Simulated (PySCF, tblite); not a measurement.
Isomers of C3H6N2. Method: GFN2-xTB as coded in tblite; computed harmonic values from a numerical Hessian at the method's own geometry, unscaled. Errors from tens to a few hundred cm⁻¹ against measured bands are possible. One conformer each.

Electronic energies: PBE0/pcSseg-1 single points on the GFN2-xTB geometries (PySCF, gas phase).

| SMILES | electronic energy, lowest = 0 (kJ/mol) |
| --- | --- |
| C1=NNCC1 | 0.0 |
| C=C/C=N/N | 51.8 |
| C=N/N=C\C | 78.0 |

Problem. How do GFN2-xTB zero-point energies change the relative energies?

Solution. 
```
   SMILES  ZPE (kJ/mol)  of it from modes above 1550 cm⁻¹  electronic (kJ/mol)  with ZPE, lowest = 0 (kJ/mol)  lowest mode (cm⁻¹)  rings
 C1=NNCC1         238.9                             120.1                  0.0                            0.0                 173      1
C=C/C=N/N         229.0                             133.0                 51.8                           41.8                 146      0
C=N/N=C\C         228.5                             129.4                 78.0                           67.5                 100      0
```

The zero-point energies span 10.4 kJ/mol, from `C=N/N=C\C` to `C1=NNCC1`. The order is unchanged.

Problem. And how do the electronic energies of GFN2-xTB itself compare?

Solution. `C1=NNCC1` 0.0; `C=C/C=N/N` 109.8; `C=N/N=C\C` 63.2 kJ/mol, lowest = 0. Against the energies above, taken from the same isomer `C1=NNCC1`, the largest difference is 58.0 kJ/mol.

Problem. What do entropy and thermal enthalpy add at 298.15 K and 1 bar (rigid rotor, harmonic oscillator, one conformer each)?

Solution. 
```csv
SMILES,point group,symmetry number,S (J/(mol K)),H − H(0) (kJ/mol),ZPE + H − H(0) − TS (kJ/mol)
C1=NNCC1,C1,1,286.0,14.15,167.8
C=C/C=N/N,C1,1,308.4,17.70,154.8
C=N/N=C\C,C1,1,317.5,18.21,152.0
```

Wall times with 11 atoms in the input, where recorded: PBE0/pcSseg-1 NMR shielding in PySCF (3 runs), 7.6 to 31 s each. They ran on one thread of Arm Neoverse V1 (where recorded). Some hosts were shared with other jobs.
